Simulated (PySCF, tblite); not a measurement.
# C3H7+: Lewis adducts, NMR shifts, part 4 of 4

tblite 0.8.0 and PySCF 2.14.0. Atoms count from 0.

## 31. NMR shifts (C₃H₈): GIAO PBE0/pcSseg-1

Job settings and geometry (Å):

```
{"job": {"kind": "nmr", "xc": "PBE0", "basis": "pcSseg-1", "pop": false}, "charge": 0, "multiplicity": 1}
C      1.269386     0.125724     0.146802
C      0.021851     0.070853    -0.721652
C     -1.263176    -0.048155     0.083174
H      1.361436    -0.778832     0.770198
H      1.242782     0.991242     0.829059
H      2.185702     0.207257    -0.458014
H      0.097555    -0.780321    -1.420444
H     -1.265365    -0.962682     0.698719
H     -2.150987    -0.083052    -0.567007
H     -1.385712     0.807024     0.767962
H     -0.023978     0.973085    -1.356000
```

With the program's defaults for keys left out, this is: GIAO PBE0/pcSseg-1 NMR shielding, non-relativistic, gas phase.

Log:

```text
coarse grid: 8224 points
cycle   1  E = -118.9200271308  dE = -3.329e-02  |g| = 3.350e-01  |ddm| = 2.554e+00
cycle   2  E = -118.9113741034  dE =  8.653e-03  |g| = 3.896e-01  |ddm| = 5.898e-01
cycle   3  E = -118.9515146734  dE = -4.014e-02  |g| = 1.715e-02  |ddm| = 3.092e-01
cycle   4  E = -118.9515624832  dE = -4.781e-05  |g| = 8.579e-03  |ddm| = 1.801e-02
cycle   5  E = -118.9515782225  dE = -1.574e-05  |g| = 2.447e-03  |ddm| = 6.874e-03
cycle   6  E = -118.9515795937  dE = -1.371e-06  |g| = 1.911e-04  |ddm| = 1.784e-03
final grid: 76600 points
cycle   7  E = -118.9699328335  dE = -1.613e-05  |g| = 6.477e-03  |ddm| = 1.574e-02
cycle   8  E = -118.9699287344  dE =  4.099e-06  |g| = 7.633e-03  |ddm| = 1.047e-02
cycle   9  E = -118.9699437853  dE = -1.505e-05  |g| = 1.985e-04  |ddm| = 5.718e-03
cycle  10  E = -118.9699437924  dE = -7.054e-09  |g| = 9.067e-05  |ddm| = 2.003e-04
cycle  11  E = -118.9699437942  dE = -1.840e-09  |g| = 1.716e-05  |ddm| = 6.499e-05
cycle  12  E = -118.9699437943  dE = -6.759e-11  |g| = 1.642e-06  |ddm| = 1.524e-05
converged SCF energy = -118.9699437943

GIAO shielding tensors (ppm)
atom      isotropic    diamagn.    paramagn.     s11        s22        s33       span
  0 C      166.223     247.333     -81.110    154.251    159.389    185.030     30.780
  1 C      164.859     245.862     -81.004    159.850    165.736    168.990      9.141
  2 C      166.228     247.358     -81.130    154.266    159.390    185.027     30.761
  3 H       30.440      30.051       0.389     26.806     28.435     36.080      9.274
  4 H       30.436      29.990       0.446     26.803     28.420     36.084      9.281
  5 H       30.076      28.999       1.077     25.806     27.452     36.970     11.164
  6 H       30.008      30.236      -0.229     25.229     28.772     36.022     10.794
  7 H       30.437      30.065       0.372     26.804     28.422     36.085      9.281
  8 H       30.075      29.027       1.048     25.805     27.452     36.969     11.164
  9 H       30.439      30.012       0.427     26.805     28.431     36.081      9.276
 10 H       30.008      30.163      -0.156     25.232     28.770     36.021     10.790
```

Run time: 2.7 s. Hardware: 1 thread of Arm Neoverse V2, shared host.

The references, computed at this level on geometries of the same kind, shield at (ppm): 1H TMS 31.27, 13C TMS 184.4. Their shielding less the atom's gives the shift. The references are single molecules in the gas phase. Atoms listed in one row are averaged.

```csv
atoms,environment,σ (ppm),δ (ppm)
C1,"carbon bonded to 2 C, 2 H",164.9,19.5
"C0, C2","carbon bonded to C, 3 H",166.2,18.2
"H6, H10",hydrogen on a carbon bonded to 2 C,30.01,1.26
"H3, H4, H5, H7, H8, H9",hydrogen on a carbon bonded to C,30.32,0.95
```

## 32. NMR shifts (C₃H₇F): GIAO PBE0/pcSseg-1

Job settings and geometry (Å):

```
{"job": {"kind": "nmr", "xc": "PBE0", "basis": "pcSseg-1", "pop": false}, "charge": 0, "multiplicity": 1}
C      1.269617     0.112696     0.145197
C      0.022552     0.062826    -0.707920
C     -1.258326    -0.051088     0.086835
H      1.378710    -0.811122     0.732362
H      1.221785     0.964078     0.841284
H      2.162393     0.231374    -0.485332
H      0.093185    -0.780489    -1.419477
H     -1.276522    -0.985385     0.667194
H     -2.128733    -0.042427    -0.584807
H     -1.351483     0.794803     0.785007
F     -0.034534     1.219861    -1.468354
```

Method: GIAO PBE0/pcSseg-1 NMR shielding, non-relativistic, gas phase.

Log:

```text
coarse grid: 8688 points
cycle   1  E = -218.0326387836  dE =  1.817e-01  |g| = 5.091e-01  |ddm| = 2.580e+00
cycle   2  E = -218.0106547956  dE =  2.198e-02  |g| = 6.625e-01  |ddm| = 7.872e-01
cycle   3  E = -218.0814189275  dE = -7.076e-02  |g| = 6.263e-02  |ddm| = 4.503e-01
cycle   4  E = -218.0820838102  dE = -6.649e-04  |g| = 2.386e-02  |ddm| = 5.111e-02
cycle   5  E = -218.0822047727  dE = -1.210e-04  |g| = 2.302e-03  |ddm| = 1.866e-02
cycle   6  E = -218.0822057873  dE = -1.015e-06  |g| = 2.796e-04  |ddm| = 1.968e-03
final grid: 82832 points
cycle   7  E = -218.1134874312  dE = -2.563e-05  |g| = 7.116e-03  |ddm| = 1.778e-02
cycle   8  E = -218.1134809499  dE =  6.481e-06  |g| = 9.317e-03  |ddm| = 1.108e-02
cycle   9  E = -218.1134992628  dE = -1.831e-05  |g| = 9.288e-04  |ddm| = 6.001e-03
cycle  10  E = -218.1134993988  dE = -1.360e-07  |g| = 1.696e-04  |ddm| = 7.218e-04
cycle  11  E = -218.1134994032  dE = -4.455e-09  |g| = 1.515e-05  |ddm| = 1.015e-04
cycle  12  E = -218.1134994033  dE = -4.292e-11  |g| = 2.655e-06  |ddm| = 1.688e-05
converged SCF energy = -218.1134994033

GIAO shielding tensors (ppm)
atom      isotropic    diamagn.    paramagn.     s11        s22        s33       span
  0 C      160.093     249.094     -89.000    144.087    151.811    184.383     40.295
  1 C       98.202     241.719    -143.517     60.998     78.957    154.652     93.654
  2 C      160.085     249.111     -89.027    144.050    151.826    184.378     40.328
  3 H       30.407      30.081       0.326     26.666     28.368     36.188      9.522
  4 H       30.039      29.935       0.104     27.069     28.515     34.533      7.464
  5 H       29.629      28.855       0.774     25.964     27.231     35.693      9.729
  6 H       26.693      29.670      -2.976     24.607     25.671     29.803      5.196
  7 H       30.407      30.100       0.307     26.671     28.358     36.190      9.519
  8 H       29.629      28.887       0.743     25.964     27.234     35.689      9.725
  9 H       30.039      29.955       0.084     27.065     28.518     34.534      7.468
 10 F      369.547     473.854    -104.307    349.828    368.517    390.296     40.468
```

Run time: 3.6 s. Hardware: 1 thread of Arm Neoverse V2, shared host; peak memory 0.52 GiB.

Shifts follow as δ = σ(reference) − σ, with reference shieldings (ppm) from runs at the same level and on the same kind of geometry: 1H TMS 31.27, 13C TMS 184.4, 19F CFCl3 177.2. The references are single molecules in the gas phase, so shifts against H2O, NH3, PH3, H3PO4 or CFCl3 are not on the usual liquid scales and can be off by tens of ppm. Atoms listed in one row are averaged.

```csv
atoms,environment,σ (ppm),δ (ppm)
C1,"carbon bonded to 2 C, F, H",98.2,86.2
"C0, C2","carbon bonded to C, 3 H",160.1,24.3
H6,"hydrogen on a carbon bonded to 2 C, F",26.69,4.57
"H3, H4, H5, H7, H8, H9",hydrogen on a carbon bonded to C,30.03,1.24
F10,fluorine bonded to C,369.5,-192.3
```

## 33. Spectra of the species

Job settings and geometry (Å):

```
{"job": {"kind": "la", "atoms": [1], "partners": ["H-", "F-", "Me2S", "Me2O"], "geom": {"xc": "PBE0", "basis": "def2-SVP", "d3": "d3bj", "grid": 1}, "level": {"xc": "wB97X", "basis": "ma-def2-TZVP", "d3": "d3bj"}, "spectra": true}, "charge": 1, "multiplicity": 1}
C      1.267709     0.206591     0.171029
C      0.030484    -0.283931    -0.358166
C     -1.288311     0.025477     0.106956
H      1.902745    -0.677952     0.408510
H      1.190111     0.894927     1.019960
H      1.852265     0.641515    -0.671201
H      0.100857    -0.973005    -1.216498
H     -1.823073    -0.934173     0.288566
H     -1.867389     0.405493    -0.766350
H     -1.350410     0.703713     0.965235
```

Log:

```text
nmr C[CH+]C +1: GIAO PBE0/pcSseg-1 NMR shielding, non-relativistic, gas phase
nmr CCC +0: GIAO PBE0/pcSseg-1 NMR shielding, non-relativistic, gas phase
nmr CC(C)F +0: GIAO PBE0/pcSseg-1 NMR shielding, non-relativistic, gas phase
```

Run time: 8.6 s. Hardware: 1 thread of Arm Neoverse V2, shared host; peak memory 0.52 GiB.

This step only lists the spectra that were run on the species above.

## 34. Single point (C₃H₇+): wB97X-D3(BJ)/STO-3G

Geometry: PBE0-D3(BJ)/def2-SVP.

Job settings and geometry (Å):

```
{"job": {"kind": "sp", "xc": "wB97X", "basis": "STO-3G", "d3": "d3bj", "grid": 2}, "charge": 1, "multiplicity": 1}
C      1.267709     0.206591     0.171029
C      0.030484    -0.283931    -0.358166
C     -1.288311     0.025477     0.106956
H      1.902745    -0.677952     0.408510
H      1.190111     0.894927     1.019960
H      1.852265     0.641515    -0.671201
H      0.100857    -0.973005    -1.216498
H     -1.823073    -0.934173     0.288566
H     -1.867389     0.405493    -0.766350
H     -1.350410     0.703713     0.965235
```

Log:

```text
coarse grid: 7600 points
cycle   1  E = -116.8773686013  dE =  5.121e-01  |g| = 3.151e-01  |ddm| = 3.507e+00
cycle   2  E = -116.9041222279  dE = -2.675e-02  |g| = 1.554e-01  |ddm| = 6.187e-01
cycle   3  E = -116.9121957046  dE = -8.073e-03  |g| = 1.759e-02  |ddm| = 2.126e-01
cycle   4  E = -116.9122971291  dE = -1.014e-04  |g| = 4.927e-03  |ddm| = 2.986e-02
cycle   5  E = -116.9123074720  dE = -1.034e-05  |g| = 7.530e-04  |ddm| = 7.847e-03
cycle   6  E = -116.9123078745  dE = -4.026e-07  |g| = 1.804e-04  |ddm| = 1.658e-03
final grid: 71232 points
cycle   7  E = -116.9026331887  dE = -2.686e-06  |g| = 4.620e-04  |ddm| = 4.235e-03
cycle   8  E = -116.9026332999  dE = -1.112e-07  |g| = 1.197e-04  |ddm| = 8.731e-04
cycle   9  E = -116.9026333090  dE = -9.148e-09  |g| = 3.873e-05  |ddm| = 2.907e-04
converged SCF energy = -116.9026333090
```

It took 0.38 s on 1 thread of Arm Neoverse V2, shared host.

The run ended normally, but its values are not to be used for the molecule: the basis STO-3G is minimal.

## 35. Single point (C3H8): wB97X-D3(BJ)/STO-3G

Geometry: PBE0-D3(BJ)/def2-SVP.

Job settings and geometry (Å):

```
{"job": {"kind": "sp", "xc": "wB97X", "basis": "STO-3G", "d3": "d3bj", "grid": 2}, "charge": 0, "multiplicity": 1}
C      1.269386     0.125724     0.146802
C      0.021851     0.070853    -0.721652
C     -1.263176    -0.048155     0.083174
H      1.361436    -0.778832     0.770198
H      1.242782     0.991242     0.829059
H      2.185702     0.207257    -0.458014
H      0.097555    -0.780321    -1.420444
H     -1.265365    -0.962682     0.698719
H     -2.150987    -0.083052    -0.567007
H     -1.385712     0.807024     0.767962
H     -0.023978     0.973085    -1.356000
```

Log:

```text
coarse grid: 8224 points
cycle   1  E = -117.8329766087  dE =  5.791e-02  |g| = 8.761e-02  |ddm| = 3.613e+00
cycle   2  E = -117.8362679384  dE = -3.291e-03  |g| = 2.174e-02  |ddm| = 1.769e-01
cycle   3  E = -117.8364542687  dE = -1.863e-04  |g| = 8.712e-03  |ddm| = 4.429e-02
cycle   4  E = -117.8364780318  dE = -2.376e-05  |g| = 3.713e-04  |ddm| = 1.296e-02
cycle   5  E = -117.8364780695  dE = -3.774e-08  |g| = 1.305e-04  |ddm| = 6.275e-04
final grid: 76600 points
cycle   6  E = -117.8270063624  dE = -2.193e-06  |g| = 3.828e-04  |ddm| = 3.664e-03
cycle   7  E = -117.8270064306  dE = -6.824e-08  |g| = 1.107e-04  |ddm| = 7.404e-04
cycle   8  E = -117.8270064347  dE = -4.084e-09  |g| = 3.770e-05  |ddm| = 2.125e-04
converged SCF energy = -117.8270064347
```

Wall time 0.41 s (1 thread of Arm Neoverse V2, shared host).

The run ended normally, but its values are not to be used for the molecule: the basis STO-3G is minimal.

## 36. Single point (H−): wB97X-D3(BJ)/STO-3G

Geometry: atom.

Job settings and geometry (Å):

```
{"job": {"kind": "sp", "xc": "wB97X", "basis": "STO-3G", "d3": "d3bj", "grid": 2}, "charge": -1, "multiplicity": 1}
H      0.000000     0.000000     0.000000
```

Log:

```text
coarse grid: 624 points
cycle   1  E = -0.2040778702  dE =  1.318e-01  |g| = 0.000e+00  |ddm| = 1.014e+00
cycle   2  E = -0.2040778702  dE =  0.000e+00  |g| = 0.000e+00  |ddm| = 0.000e+00
final grid: 5376 points
cycle   3  E = -0.2040112054  dE =  0.000e+00  |g| = 0.000e+00  |ddm| = 0.000e+00
converged SCF energy = -0.2040112054
```

It took 0.02 s on 1 thread of Arm Neoverse V2, shared host.

The run ended normally, but its values are not to be used for the molecule: the basis STO-3G is minimal.

## 37. Single point (C3H7F): wB97X-D3(BJ)/STO-3G

Geometry: PBE0-D3(BJ)/def2-SVP.

Job settings and geometry (Å):

```
{"job": {"kind": "sp", "xc": "wB97X", "basis": "STO-3G", "d3": "d3bj", "grid": 2}, "charge": 0, "multiplicity": 1}
C      1.269617     0.112696     0.145197
C      0.022552     0.062826    -0.707920
C     -1.258326    -0.051088     0.086835
H      1.378710    -0.811122     0.732362
H      1.221785     0.964078     0.841284
H      2.162393     0.231374    -0.485332
H      0.093185    -0.780489    -1.419477
H     -1.276522    -0.985385     0.667194
H     -2.128733    -0.042427    -0.584807
H     -1.351483     0.794803     0.785007
F     -0.034534     1.219861    -1.468354
```

Log:

```text
coarse grid: 8688 points
cycle   1  E = -215.5701591663  dE =  3.324e-01  |g| = 3.995e-01  |ddm| = 3.729e+00
cycle   2  E = -215.6214842393  dE = -5.133e-02  |g| = 2.306e-01  |ddm| = 9.128e-01
cycle   3  E = -215.6369695018  dE = -1.549e-02  |g| = 1.641e-02  |ddm| = 2.938e-01
cycle   4  E = -215.6371105353  dE = -1.410e-04  |g| = 3.807e-03  |ddm| = 3.814e-02
cycle   5  E = -215.6371176014  dE = -7.066e-06  |g| = 5.136e-04  |ddm| = 8.494e-03
final grid: 82832 points
cycle   6  E = -215.6177547877  dE = -3.629e-06  |g| = 5.429e-04  |ddm| = 5.289e-03
cycle   7  E = -215.6177548956  dE = -1.079e-07  |g| = 1.507e-04  |ddm| = 9.641e-04
cycle   8  E = -215.6177549044  dE = -8.803e-09  |g| = 6.101e-05  |ddm| = 3.011e-04
converged SCF energy = -215.6177549044
```

Wall time 0.52 s (1 thread of Arm Neoverse V2, shared host).

It converged, yet the result is unsound: the basis STO-3G is minimal.

## 38. Single point (F−): wB97X-D3(BJ)/STO-3G

Geometry: atom.

Job settings and geometry (Å):

```
{"job": {"kind": "sp", "xc": "wB97X", "basis": "STO-3G", "d3": "d3bj", "grid": 2}, "charge": -1, "multiplicity": 1}
F      0.000000     0.000000     0.000000
```

Log:

```text
coarse grid: 1088 points
cycle   1  E = -97.9806728589  dE =  5.386e-02  |g| = 0.000e+00  |ddm| = 6.807e-01
cycle   2  E = -97.9806728589  dE = -1.421e-14  |g| = 0.000e+00  |ddm| = 1.479e-15
final grid: 11608 points
cycle   3  E = -97.9672291643  dE =  1.421e-14  |g| = 0.000e+00  |ddm| = 1.748e-15
converged SCF energy = -97.9672291643
```

It took 0.04 s on 1 thread of Arm Neoverse V2, shared host.

A normal end doesn't make this result sound: the basis STO-3G is minimal.

## 39. Lewis adducts: wB97X-D3(BJ)/STO-3G

This step combines the energies above: geometries from PBE0-D3(BJ)/def2-SVP, zero-point and thermal terms from GFN2-xTB.

Job settings and geometry (Å):

```
{"job": {"kind": "la", "atoms": [1], "partners": ["H-", "F-", "Me2S", "Me2O"], "geom": {"xc": "PBE0", "basis": "def2-SVP", "d3": "d3bj", "grid": 1}, "level": {"xc": "wB97X", "basis": "STO-3G", "d3": "d3bj"}}, "charge": 1, "multiplicity": 1}
C      1.267709     0.206591     0.171029
C      0.030484    -0.283931    -0.358166
C     -1.288311     0.025477     0.106956
H      1.902745    -0.677952     0.408510
H      1.190111     0.894927     1.019960
H      1.852265     0.641515    -0.671201
H      0.100857    -0.973005    -1.216498
H     -1.823073    -0.934173     0.288566
H     -1.867389     0.405493    -0.766350
H     -1.350410     0.703713     0.965235
```

Output (the driver's rows laid out field by field):

```text
Lewis adducts, wB97X-D3(BJ)/STO-3G // PBE0-D3(BJ)/def2-SVP

row 1
  formula                 C3H8
  charge                  0
  multiplicity            1
  smiles                  CCC
  kept                    yes
  pieces                  1
  point_group             C2v
  partner                 H-
  start_atom              1
  bound_to                1 C 1.104
  nearest                 1 C 1.104
  parent_bonds_kept       yes
  electronic              1891.31
  enthalpy                1852.68
  free_energy             1818.72

row 2
  formula                 C3H7F
  charge                  0
  multiplicity            1
  smiles                  CC(C)F
  kept                    yes
  pieces                  1
  point_group             Cs
  partner                 F-
  start_atom              1
  bound_to                1 C 1.386
  nearest                 1 C 1.386
  parent_bonds_kept       yes
  electronic              1963.59
  enthalpy                1945.62
  free_energy             1908.86
```

Run time: 1.5 s. Hardware: 1 thread of Arm Neoverse V2, shared host.

Diagnosis: the input is at fault (the basis is minimal or nearly so), so its values are no properties of the molecule.

## 40. What came out

This closing draws on all 4 parts.

| quantity | value |
| --- | --- |
| strongest single infrared mode (GFN2-xTB) | 1190 cm⁻¹, 967 km/mol |
| zero-point energy (GFN2-xTB) | 53.5 kcal/mol |
| point group | C2v |
| rotational constants (main isotopes) | 41.51, 8.47, 7.66 GHz |
| binding enthalpy (−ΔH), H- (wB97X-D3(BJ)/ma-def2-TZVP) | 1020.7 kJ/mol |
| binding enthalpy (−ΔH), F- (wB97X-D3(BJ)/ma-def2-TZVP) | 850.8 kJ/mol |
| binding enthalpy (−ΔH), Me2S (wB97X-D3(BJ)/ma-def2-TZVP) | 245.0 kJ/mol |
| binding enthalpy (−ΔH), Me2O (wB97X-D3(BJ)/ma-def2-TZVP) | 155.1 kJ/mol |
| 13C shifts against TMS (PBE0/pcSseg-1, means over atoms taken as alike) | 337.2, 57.6 ppm |
| 1H shifts against TMS (PBE0/pcSseg-1, means over atoms taken as alike) | 12.55, 4.81 ppm |
| runs | 0 failed, 6 ended on unsound input |

No mode is imaginary among the 24: a minimum at this level. The strongest single mode, at 1190 cm⁻¹, has its largest shares on H7, H8, H5 and H3 (the list is cut at 4 atoms). GFN2-xTB is a fitted tight-binding method: band positions and strengths are rough. Its intensities can rank the bands wrongly. Over 3 steps the energy fell by 0.033 eV; of the close pairs, C1–H6 changed most, 1.089 to 1.103 Å (PBE0/def2-SVP). At wB97X/ma-def2-TZVP, counted by nearest atom on the grid, the HOMO lies on H4, H6, H9 about 19 % each; C0, C1, C2 about 11 % each, the LUMO on C1 57 %; 5 H atoms about 7 % each. At wB97X-D3(BJ)/ma-def2-TZVP the binding enthalpy (−ΔH) runs from 155.1 kJ/mol (Me2O) to 1020.7 kJ/mol (H-). C1 (carbocation centre) lies farthest downfield among carbon, at 337.2 ppm; the empty p orbital gives low-energy magnetic excitations and strong deshielding. At PBE0/pcSseg-1: Shielding is most anisotropic at C1 (span 542 ppm, paramagnetic term -413 ppm).

The anion's highest level is positive in at least one run, so there the basis alone may hold the extra electron.
